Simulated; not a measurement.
`CC1(C)C=C1` and `CC1(C)C=C1F` differ in one atom or group.

PBE0-D4/def2-TZVP geometries, multiplicity 1.

```json
{"property": "size of the dipole moment (ωB97M-V/def2-TZVPP) / D", "`CC1(C)C=C1`": "0.35"}
{"property": "HOMO–LUMO gap (B3LYP/def2-TZVPP) / eV", "`CC1(C)C=C1`": "6.85"}
{"property": "LUMO energy (PBE0/def2-TZVPP) / eV", "`CC1(C)C=C1`": "0.14"}
{"property": "HOMO–LUMO gap (ωB97M-V/def2-TZVPP) / eV", "`CC1(C)C=C1`": "11.69"}
{"property": "LUMO energy (ωB97M-V/def2-TZVPP) / eV", "`CC1(C)C=C1`": "2.26"}
{"property": "HOMO–LUMO gap (PBE0/def2-TZVPP) / eV", "`CC1(C)C=C1`": "7.32"}
```

Question: What does the change do to each property? (Estimate.)

Answer: Computed: 
```
                                          property  `CC1(C)C=C1F`  shift
size of the dipole moment (ωB97M-V/def2-TZVPP) / D           1.21   0.86
             HOMO–LUMO gap (B3LYP/def2-TZVPP) / eV           7.28   0.43
                LUMO energy (PBE0/def2-TZVPP) / eV           0.56   0.42
           HOMO–LUMO gap (ωB97M-V/def2-TZVPP) / eV          12.00   0.31
             LUMO energy (ωB97M-V/def2-TZVPP) / eV           2.56   0.30
              HOMO–LUMO gap (PBE0/def2-TZVPP) / eV           7.77   0.45
```

Dipoles are sizes alone; their direction can turn.

Positive LUMOs are unbound, so they and the gaps depend on the basis.

B3LYP here is the variant with VWN-RPA as its local correlation; programs differ in this.

Wall-clock times of runs on species here (13 atoms): PBE0-D4/def2-TZVPP single point (2 runs), 1.9 to 3.5 s each; B97M-V/def2-TZVPP single point, 4.9 s; wB97M-V/def2-TZVPP single point (2 runs), 7 to 13 s each; PBE0-D4/def2-TZVP relaxation (2 runs), 13 to 31 s each; PBE0-D4/def2-TZVP vibrational analysis, 1.7 min. They ran on 4 threads of Arm Neoverse V2 or Intel Xeon Platinum 8581C. The hosts were shared, and the program was a development build.
